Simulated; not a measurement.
# CH2S2: ladder of methods at one geometry in Python

How do the methods compare on CH2S2, in result and in cost? Aim: a ladder of methods at one geometry, for CH2S2, run from a script.

Computed with the Python package of the program. The levels of theory stand in the script.

## (1) The structure

Bond lengths: S1–C2 1.670 Å, C2–S3 1.756 Å, C2–H4 1.102 Å, S3–H5 1.340 Å. Angles: S1–C2–S3 122.6°, S1–C2–H4 122.0°, S3–C2–H4 115.5°, C2–S3–H5 97.0°.

No structure file is read: the coordinates are typed or built in the script.

## (2) The script

methods.py reads:

```python
from pathlib import Path

import dft as az
from ase import Atoms
import numpy as np


def main() -> None:
    atoms = Atoms(["S", "C", "S", "H", "H"], positions=[
        (-1.9021, -0.847, 0.207),
        (-0.4838, -0.0221, -0.1039),
        (1.0467, -0.4604, 0.6362),
        (-0.4483, 0.8384, -0.7916),
        (1.7876, 0.4911, 0.0523),
    ])
    geometry = az.Crystal.molecule_from_ase(atoms)

    model = (
        geometry.calculation()
        .basis(gaussian="def2-SVP")
        .scf(lower_state_search="light")
    )

    print("functional    E (Ha)        dipole (D)   HOMO (eV)  LUMO (eV)")
    for name in ["lc_wpbe", "hse06", "r2scan", "b3lyp"]:
        data = model.functional(name).forces().orbitals().run(threads=1, runs_dir="runs").report
        lines = Path(data["orbitals_path"]).read_text().splitlines()
        field_of = lambda key: [line.split("=")[1].strip() for line in lines if line.startswith(key)]
        orbitals = [(27.211386 * float(e), s, float(n)) for e, s, n in zip(field_of("Ene="), field_of("Spin="), field_of("Occup="))]
        homo = max(e for e, _, n in orbitals if n > 0.5)
        lumo = min(e for e, _, n in orbitals if n < 0.5)
        dipole = 4.803205 * np.linalg.norm(data["charge_distribution"]["dipole_moment_e_ang"])
        print(f"{name:10s} {data['free_energy_ev'] / 27.211386246:14.6f} {dipole:9.3f} {homo:11.3f} {lumo:10.3f}")


if __name__ == "__main__":
    main()
```

## (3) The calls as engine input

The package turns the script's settings into the engine's input (first run):

```yaml
crystal:
  periodic: [false, false, false]
  atoms:
    - { symbol: S, position_ang: [-1.9021, -0.847, 0.207] }
    - { symbol: C, position_ang: [-0.4838, -0.0221, -0.1039] }
    - { symbol: S, position_ang: [1.0467, -0.4604, 0.6362] }
    - { symbol: H, position_ang: [-0.4483, 0.8384, -0.7916] }
    - { symbol: H, position_ang: [1.7876, 0.4911, 0.0523] }
basis:
  gaussian:
    orbitals: def2-SVP
hamiltonian:
  xc: lc_wpbe
scf:
  lower_state_search: light
output:
  orbitals: {}
  forces: true
```

## (4) The run

On the command line:

```bash
python methods.py
```

Log:

```text
functional    E (Ha)        dipole (D)   HOMO (eV)  LUMO (eV)
lc_wpbe       -835.113938     3.151      -9.355     -0.146
hse06         -835.042907     3.087      -6.154     -2.633
r2scan        -835.311850     3.166      -5.582     -3.056
b3lyp         -835.420137     2.964      -6.219     -2.333
```

It took 9.5 s on 1 thread of Intel Xeon Platinum 8488C (Sapphire Rapids), shared host; peak memory 0.19 GiB.

## (5) What changed from run to run

The engine's inputs for the other runs:

Run 2, against run 1:

```diff
@@ -13 +13 @@
-  xc: lc_wpbe
+  xc: hse06
```

Run 3, against run 1:

```diff
@@ -13 +13 @@
-  xc: lc_wpbe
+  xc: r2scan
```

Run 4, against run 1:

```diff
@@ -13 +13 @@
-  xc: lc_wpbe
+  xc: b3lyp
```

Lines on the test bed's own set-up are left out of the output.

## (6) Run by run

From the records of these 4 runs:

| run | functional | energy (eV) | SCF cycles | CPU time (s) |
| --- | --- | --- | --- | --- |
| 1 | lc_wpbe | -22724.6079 | 17 | 1.7 |
| 2 | hse06 | -22722.6751 | 16 | 1.9 |
| 3 | r2scan | -22729.9934 | 17 | 3.2 |
| 4 | b3lyp | -22732.9400 | 16 | 1.8 |

Totals hang on method, basis and potentials, so only like runs compare.

The fields below are those of run 1.

## (7) Orbitals and fields

The fields below are evaluated on a grid from the run's orbitals.

Frontier orbitals at LC-ωPBE/def2-SVP, with the share of their density that lies nearest to each atom:

```csv
orbital,energy (eV),lies on
HOMO-1,-9.84,"S1, S3 about 42 % each; C2 9 %"
HOMO,-9.35,S1 85 %
LUMO,-0.15,C2 41 %; S1 39 %; S3 11 %
```

ELF in a plane through or near 5 of the atoms.

Ten even steps from ' ' (0.00) to '@' (1.00):
```
                                                        
                                                        
                  ........                              
              ..--==++++==--      ..==++++--..          
            ..::**##%%%%##++..    ++%%%%%%##++..        
            ..--##@@@@@@%%**..  ..##@@@@@@%%##--..      
            ..--####++==++**..  ..%%@@@@@@@@##==..      
            ..--++--==**::==--::--****----**%%++--..    
          ::==**%%++::----####++****::##++--%%##==::    
        ..##@@@@@@@@##==##%%::::==%%--::::##@@%%**==    
        ::@@@@@@@@@@%%--++**..%%::%%**++##@@@@%%##==    
        ..%%@@@@@@@@**  ::**##****====**@@@@@@%%**--    
          ==%%@@%%++..  ++@@@@@@@@--..::**##%%**--..    
            ..::..    ..##@@@@@@@@::    ::----..        
                      ..%%@@@@@@@@::                    
                        ==%%@@@@##                      
                          ..--::..                      
                                                        
                                                        
                                                        
```
The map spans 9.2 Å across and 7.6 Å up, centred on the molecule. Atoms in the plane (x, y in Å): S1 (2.0, 0.5), C2 (0.5, -0.1), S3 (-1.0, 0.9), H4 (0.3, -1.2), H5 (-1.9, -0.1).

On the surface of density 0.002 e/bohr³ the electrostatic potential runs from -1.05 V near S1 to 1.91 V near H5.

## (8) Outcome

```
                                          quantity    value
                                     runs compared        4
HOMO-LUMO gap of the mean field (LC-ωPBE/def2-SVP)  9.21 eV
```

**Reading.** All 4 runs converged, in 16 to 17 cycles. Caveats:
- The geometry is a force-field or estimated start, not a minimum of this method, and the basis set is short of its limit. A lower total doesn't mark the better method: functionals have no common bound, and MP2 and coupled cluster aren't variational.
- b3lyp holds the VWN-RPA fit, as in Gaussian; the form of ORCA and Turbomole is b3lyp5.
- Levels such as HOMO and LUMO are orbital energies: with these approximate functionals they aren't the ionisation energy and electron affinity, and their gap isn't the fundamental gap.
- hse06 follows the composition of plane-wave codes, whose totals differ by tens of mHa, up to about 0.1 Ha, from the form usual in Gaussian-basis programs (wpbeh).
